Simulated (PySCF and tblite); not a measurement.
Results of a calculation; reference values are marked as such.
2-methoxyethanol, C3H8O2, numbered as in [CH3:1][O:2][CH2:3][CH2:4][OH:5].

The ensemble was built from 150 distance-geometry starts (ETKDG and KDG, MMFF94s, GFN2-xTB) and rests on GFN2-xTB geometries. Free energies are B3LYP-D3(BJ)/pcSseg-1 (IEF-PCM, acetonitrile) single points with GFN2-xTB rigid-rotor and vibrational terms (modes under about 100 cm⁻¹ blended into free rotors). Symmetry numbers and mirror images are counted. Conformers within 3 kcal/mol (GFN2-xTB free energy) were kept, 10 at most. Codes: tblite and PySCF.

Rotational constants are equilibrium values for the commonest isotopes; dipoles come from the energy level named and are polarised by its solvent model.

Torsions listed: C1–O2–C3–C4, O2–C3–C4–O5, C3–C4–O5–H5. Of a mirror pair one member is shown.

```csv
conformer,shape,symmetry
1,"179°, -63°, 51°",C1 (pair)
2,"80°, 58°, -40°",C1 (pair)
3,"-178°, -177°, 62°",C1 (pair)
4,"180°, 180°, 180°",Cs
5,"-70°, 82°, 60°",C1 (pair)
6,"-74°, 86°, 178°",C1 (pair)
```

Not shown: 3 more, 2.0 % in all.

Q: Give the rotational constants and dipole components.

A: 
| conformer | A (MHz) | B (MHz) | C (MHz) | abs μa (D) | abs μb (D) | abs μc (D) | κ | Ic−Ia−Ib (u Å²) |
| --- | --- | --- | --- | --- | --- | --- | --- | --- |
| 1 | 13423 | 2707 | 2451 | 2.56 | 1.37 | 0.19 | -0.95 | -18.1 |
| 2 | 10014 | 3073 | 2884 | 2.19 | 0.94 | 1.66 | -0.95 | -39.7 |
| 3 | 22467 | 2139 | 2039 | 1.52 | 1.81 | 1.31 | -0.99 | -10.9 |
| 4 | 22767 | 2153 | 2043 | 0.03 | 0.34 | 0.00 | -0.99 | -9.6 |
| 5 | 8421 | 3629 | 2833 | 0.99 | 0.51 | 2.05 | -0.72 | -20.9 |
| 6 | 8608 | 3592 | 2818 | 2.25 | 0.02 | 0.54 | -0.73 | -20.1 |

Q: Which type of transition is strongest for conformer 1?

A: a-type, since that component is clearly the largest; the top is near-prolate.


Conformer gaps in pcSseg-1 on xTB geometries can be 2 kcal/mol off for S=O, P=O and other polar bonds.

The run behind this (13 atoms in its input) took 2.2 min of wall time on one thread of Intel Xeon Platinum 8581C. The host was shared, so the time is rough.
